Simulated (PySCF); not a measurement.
# doublet CH3BO+ at UB3LYP/6-31G(d) (spherical functions, max memory mb 1860, preoptimised minimum)

Aim: an optimisation with harmonic vibrations of doublet CH3BO+. The job is set up through a Python script.

The results are computed with PySCF 2.14.0.

## Step 1: Starting point

The species is CH3BO+ (6 atoms), meant as a doublet with charge +1. SMILES of the parent species: `[BH3-]C#[O+]`. All atoms were displaced at random from a relaxed shape. That shape belongs to the parent species and isn't relaxed for this state. The run starts from this shape.

Bond lengths: B1–C2 1.530 Å, C2–O3 1.140 Å, B1–H4 1.208 Å, B1–H5 1.207 Å, B1–H6 1.259 Å. Angles: B1–C2–O3 175.7°, C2–B1–H4 103.2°, C2–B1–H5 107.1°, C2–B1–H6 100.4°, H4–B1–H5 116.9°, H4–B1–H6 113.8°, H5–B1–H6 113.2°.

## Step 2: An optimisation with harmonic vibrations at UB3LYP/6-31G(d) (spherical functions, max memory mb 1860, preoptimised minimum)

calc.py

```python
import numpy
from pyscf import gto, dft, symm
from pyscf.hessian import thermo
from pyscf.geomopt.geometric_solver import kernel as optimise

mol = gto.M(
    atom='''
B     -0.576508     0.776866    -0.449700
C      0.885792    -1.413205     0.745350
O      2.032181    -3.079866     1.488424
H     -2.756823     0.208847    -0.080058
H      0.098203     0.925658    -2.622732
H      0.184398     2.585412     0.894721
''',
    unit='bohr',
    basis='6-31g*',
    max_memory=1860,
    verbose=3,
    charge=1,
    spin=1,
)

mf = dft.UKS(mol)
mf.xc = 'b3lyp'
mf.grids.level = 4
mf.conv_tol = 1e-10
mf = mf.newton()
converged, mol_eq = optimise(mf, maxsteps=80)
print('converged:', converged)
print(mol_eq.tostring())

mf.reset(mol_eq)
mol = mol_eq
mf.kernel()
etot = mf.e_tot
print(f'total energy: {etot:.8f} hartree')
hess = mf.Hessian().kernel()
modes = thermo.harmonic_analysis(mol, hess)
print('frequencies (1/cm)', numpy.round(modes['freq_wavenumber'], 1))
symm.geom.TOLERANCE = 1e-3  # for the symmetry number
th = thermo.thermo(mf, modes['freq_au'], 298.15, 101325)
thermo.dump_thermo(mol, th)
```

The run is started by

```sh
OMP_NUM_THREADS=1 python calc.py
```

The log of the run:

```text
maxiter                   80
[... 58 lines left out ...]
Step    0 : Gradient = 4.412e-02/6.326e-02 (rms/max) Energy = -139.5251345934
[... 80 lines left out ...]
converged SCF energy = -139.563880906587  <S^2> = 0.75467077  2S+1 = 2.0046653
[... 91 lines left out ...]
converged SCF energy = -139.567600842416  <S^2> = 0.75277126  2S+1 = 2.0027693
[... 92 lines left out ...]
converged SCF energy = -139.573600313884  <S^2> = 0.75262424  2S+1 = 2.0026225
[... 91 lines left out ...]
converged SCF energy = -139.574138370588  <S^2> = 0.75278946  2S+1 = 2.0027875
[... 60 lines left out ...]
converged: True
[... 7 lines left out ...]
WARN: HOMO -0.229141127084271 >= LUMO -0.22914112708427

converged SCF energy = -139.57414103423  <S^2> = 0.75279219  2S+1 = 2.0027902
total energy: -139.57414103 hartree
frequencies (1/cm) [ 327.   371.3  532.6  737.2  737.3  829.4  986.4 1341.7 2010.9 2284.5
 2463.  2818.2]
temperature 298.1500 [K]
pressure 101325.00 [Pa]
Rotational constants [GHz] 135.39455 8.60659 8.20748
Symmetry number 1
Zero-point energy (ZPE) 0.03517 [Eh]   92348.976 [J/mol]
                           tot       elec      trans        rot        vib
Entropy [J/mol/K]       264.904      5.763    155.314     88.058     15.769
Cv [J/mol/K]             54.199      0.000     12.472     12.472     29.256
Cp [J/mol/K]             62.513      0.000     20.786     12.472     29.256
Internal energy [J/mol]                      3718.434   3718.434  95613.635
Internal energy [Eh]   -139.53489  -139.57414
Enthalpy [J/mol]                             6197.391   3718.434  95613.635
Enthalpy [Eh]          -139.53395
Gibbs free energy [J/mol]                  -40109.618 -22536.052  90912.193
Gibbs free energy [Eh] -139.56403
```

Run time: 5.5 min. Hardware: 1 thread of Arm Neoverse V1, shared host; peak memory 0.87 GiB.

## Step 3: What came out

Level: UB3LYP/6-31G* (spherical functions, max memory mb 1860, preoptimised minimum).

```
                                                 quantity             value
                                             total energy     -139.57414 Eh
                       HOMO energy (highest over α and β)         -14.40 eV
                        LUMO energy (lowest over α and β)         -11.37 eV
                                                     ⟨S²⟩             0.753
                               lowest harmonic wavenumber          327 cm⁻¹
                              highest harmonic wavenumber         2818 cm⁻¹
                                        zero-point energy       92.3 kJ/mol
ideal-gas entropy at 298.15 K (symmetry number 1 as used)  63.3 cal/(mol K)
```

**Reading.** At the final geometry: Bond lengths: B1–C2 1.527 Å, C2–O3 1.130 Å, B1–H4 1.177 Å, B1–H5 1.302 Å, B1–H6 1.302 Å. Angles: B1–C2–O3 176.3°, C2–B1–H4 124.2°, C2–B1–H5 112.0°, C2–B1–H6 111.9°, H4–B1–H5 119.7°, H4–B1–H6 119.9°, H5–B1–H6 42.0°. All 12 modes are real, so the shape is a minimum at this level.
